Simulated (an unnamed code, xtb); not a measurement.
## Two isomers of C2HClF−

Structure X is `F/C=[C-]\Cl`, a singlet and structure Y is `F/[C-]=C\Cl`, a singlet. Both are isolated ions in the gas phase, relaxed with r2SCAN-D4/def2-SVPD.

X (Å):

```xyz
5

C    -0.1354   -2.5132    1.7694
C     1.0196   -2.0281    2.2430
Cl    1.1212   -0.1853    1.9458
F    -1.1989   -1.8479    1.1241
H    -0.3877   -3.5771    1.8462
```

Y (Å):

```xyz
5

C    -0.3791   -0.4595   -0.1353
C    -0.5451    0.6600   -0.8389
Cl    0.9909   -1.7695   -0.3883
F     0.3846    0.8798   -1.8577
H    -1.0071   -0.7881    0.6905
```

Energies in hartree; the thermal terms are from r2SCAN-D4/def2-SVPD harmonic frequencies (ideal gas, rigid rotor, one conformer each, 200 K, 1 atm) and include the zero-point energy:

```
                               X           Y
E, CCSD(T)/def2-SVPD  −635.579693  −635.578782
    E, MP2/def2-SVPD  −635.528100  −635.525702
  E, MP2/def2-TZVPPD  −636.034477  −636.030563
   zero-point energy     0.021210     0.020721
        H(200 K) − E     0.024248     0.023877
        G(200 K) − E     0.004101     0.003466
```

Task: Correct the CCSD(T) difference for the basis set by the MP2 change, then work out ΔE, ΔE₀, ΔH and ΔG for X → Y in kJ/mol (1 Eh = 2625.50 kJ/mol) and the equilibrium ratio [Y]/[X].

Result: 1. Differences Y − X: CCSD(T) +0.000911, MP2 in the small set +0.002398, MP2 in the large set +0.003914 Eh.
2. ΔE = +0.000911 + (+0.003914 − (+0.002398)) = +0.002427 Eh = +6.37 kJ/mol.
3. ΔE₀ = ΔE + ΔZPE = +0.002427 + (−0.000489) Eh = +5.09 kJ/mol.
4. ΔH = ΔE + (−0.000371) Eh = +5.40 kJ/mol.
5. ΔG = ΔE + (−0.000635) Eh = +4.70 kJ/mol, so ΔS = (ΔH − ΔG)/T = +3.5 J/(mol K).
6. kT = 0.6334 mEh, so K = [Y]/[X] = exp(−ΔG/kT) = exp(−2.83) ≈ 0.059.

The sums favour X, but ΔE leans on the basis-set step (CCSD(T) alone has the other sign or is under 1 kcal/mol), so the order isn't settled. An error of 4 kJ/mol in ΔG would change K by a factor of 11. r2SCAN-D4/def2-SVPD gave ΔE the other sign. Large T1 diagnostics make the coupled-cluster value less sure. Mirror images and further conformers aren't counted.

As drawn, both hold the same kinds of bond in the same numbers.

Other levels gave ΔE = −2.5 (r2SCAN-D4/def2-SVPD); +6.8 (HF/def2-SVPD); +6.3 (MP2/def2-SVPD); +2.4 (CCSD(T)/def2-SVPD) kJ/mol. The correlated steps freeze 8 core orbitals. Programs: unnamed code.
